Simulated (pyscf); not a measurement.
Atom transfer: F–Nb(F)(F)(F)–F + H atom (H•) -> hydrogen fluoride (HF) + [F–Nb(F)(F)–F]•

Gas phase, doublet surface, charge 0. Bonds broken: F1–Nb2. Bonds formed: F1–H7. Optimised with ωB97X-D3(BJ)/def2-SVP in PySCF.

Transition state (Å):

```xyz
7

F      0.7914     0.1314    -0.2100
Nb    -1.1635    -0.0271    -0.2936
F     -0.8550    -1.4466    -1.4277
F     -3.0280    -0.0431    -0.2628
F     -1.1157    -0.4380     1.5023
F     -1.1713     1.6265    -1.1066
H      1.5466    -0.7412    -0.9344
```

One imaginary mode, 2226i cm⁻¹; descent along it reached the two sides named, in the forms told below.

| bond | change | reactant side (Å) | saddle | product side |
|---|---|---|---|---|
| F1–Nb2 | breaks | 1.864 | 1.963 | 2.355 |
| F1–H7 | forms | 3.4 | 1.363 | 0.944 |

Electronic energies relative to the separated reactants (kcal/mol):

```csv
level,barrier,reaction energy,reverse barrier
ωB97X-D3(BJ)/def2-TZVP,21.1,-14.2,35.3
PBE/def2-TZVP,10.3,-7.1,17.5
r²SCAN/def2-TZVP,11.2,-6.6,17.9
B3LYP-D3(BJ)/def2-TZVP,11.6,-14.6,26.1
PBE0-D3(BJ)/def2-TZVP,14.7,-13.7,28.4
M06-2X/def2-TZVP,17.4,-20.2,37.6
ωB97M-D3(BJ)/def2-TZVP,18.8,-17.2,36.0
HF/def2-TZVP,36.6,-27.5,64.0
```

With ωB97M-D3(BJ)/def2-TZVP energies and thermal terms (ideal gas, 1 atm, RRHO with modes under 100 cm⁻¹ raised to 100, one conformer, R ln 2 for rigid chiral ones), in kcal/mol:

```csv
T (K),ΔH‡,ΔG‡,ΔH,ΔG
298,18.8,24.7,-13.3,-16.9
600,18.3,30.9,-14.1,-20.2
900,18.0,37.2,-15.2,-23.0
1200,17.7,43.7,-16.2,-25.5
```

On the product side the descent ends in an adduct with a F–Nb contact, 10.3 kcal/mol under the separated species and 45.6 kcal/mol under the saddle at ωB97X-D3(BJ)/def2-TZVP. What is counted as broken (F–Nb) persists as a longer contact in the product adduct; parting that adduct is a step of its own. This is the saddle that the search found; another between the same sides may lie lower. The angle at the transferred F is 119°: H comes in bent, not in line with the F–Nb bond. Open-shell species with a d-block atom are single-reference here; other states, and whether the spin sits on metal or ligand, were not checked. Elements past Kr carry the def2 core potentials, without spin-orbit coupling.
